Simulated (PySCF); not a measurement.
One formula, C8H10O, several structures.

PySCF, CAM-B3LYP/def2-SVPD, density fitting, gas phase; each molecule at its own PBE0-D3(BJ)/def2-SVP geometry, one conformer. Singlet excitations by full TDDFT with frozen cores, triplets by Tamm–Dancoff TDDFT and ionisation energies by ΔSCF, from the lowest of the holes tried. 

Torsions of the conformers computed, which needn't be the lowest (atom-mapped SMILES):
- `[CH3:1][C:2](=[O:3])[C@@H:4]1[CH:5]=[CH:6][CH:7]=[C:8]1[CH3:9]`: C1–C2–C4–C5 33°
- `[CH3:1][C@@H:2]([OH:3])[c:4]1[cH:5][cH:6][cH:7][cH:8][cH:9]1`: C1–C2–C4–C5 34°, H–O3–C2–C1 65°
- `[CH3:1][c:2]1[cH:3][cH:4][c:5]([OH:6])[c:7]([CH3:8])[cH:9]1`: H–O6–C5–C4 0°
- `[CH3:1][CH2:2][O:3][c:4]1[cH:5][cH:6][cH:7][cH:8][cH:9]1`: C1–C2–O3–C4 180°, C2–O3–C4–C5 180°
- `[CH3:1][CH2:2][c:3]1[cH:4][cH:5][cH:6][c:7]([OH:8])[cH:9]1`: C1–C2–C3–C4 -87°, H–O8–C7–C6 0°

Reference: `CC(=O)[C@@H]1C=CC=C1C`, with HOMO energy -7.74 eV, LUMO energy 0.07 eV, lowest singlet excitation 4.45 eV, lowest triplet excitation 2.94 eV, mean polarisability 93.5 au, dipole moment 2.63 D and vertical ionisation energy 8.38 eV.

Changes against it:

| molecule | Δ electronic energy (kcal/mol) | Δ HOMO energy (eV) | Δ LUMO energy (eV) | Δ lowest singlet excitation (eV) | Δ lowest triplet excitation (eV) | Δ mean polarisability (au) | Δ dipole moment (D) | Δ vertical ionisation energy (eV) |
| --- | --- | --- | --- | --- | --- | --- | --- | --- |
| CCOc1ccccc1 | -17.3 | +0.14 | +0.79 | +0.73 | +1.07 | +5.4 | -1.26 | -0.12 |
| CCc1cccc(O)c1 | -25.7 | +0.07 | +0.74 | +0.70 | +1.06 | +4.7 | -1.61 | -0.03 |

Rows whose labels were lost:

| row | Δ electronic energy (kcal/mol) | Δ HOMO energy (eV) | Δ LUMO energy (eV) | Δ lowest singlet excitation (eV) | Δ lowest triplet excitation (eV) | Δ mean polarisability (au) | Δ dipole moment (D) | Δ vertical ionisation energy (eV) |
| --- | --- | --- | --- | --- | --- | --- | --- | --- |
| P | -28.3 | +0.37 | +0.81 | +0.57 | +0.97 | +5.6 | -1.64 | -0.36 |
| Q | -20.8 | -0.60 | +0.59 | +0.96 | +1.13 | +3.1 | -1.14 | +0.62 |

Q: Which row belongs to which of `C[C@@H](O)c1ccccc1` and `Cc1ccc(O)c(C)c1`?

A: P = `Cc1ccc(O)c(C)c1` and Q = `C[C@@H](O)c1ccccc1`. P and Q are told apart most clearly by the vertical ionisation energy (-0.36 against +0.62 eV).

Q: Which row has the smallest HOMO–LUMO gap and which the largest, and does the HOMO or the LUMO shift more there?

A: Smallest, counted from the reference: P, +0.44 eV (HOMO +0.37, LUMO +0.81), the larger shift being that of the LUMO. Largest: Q, +1.19 eV (HOMO -0.60, LUMO +0.59), the larger shift being that of neither alone. The gap of the reference itself lies below all of them.

Timing: 5 timed runs behind this (TDDFT CAM-B3LYP/def2-SVPD; inputs of 19 atoms) needed 3.2 to 7.4 min of wall time each (median 4.6 min), on one thread (processor not recorded).
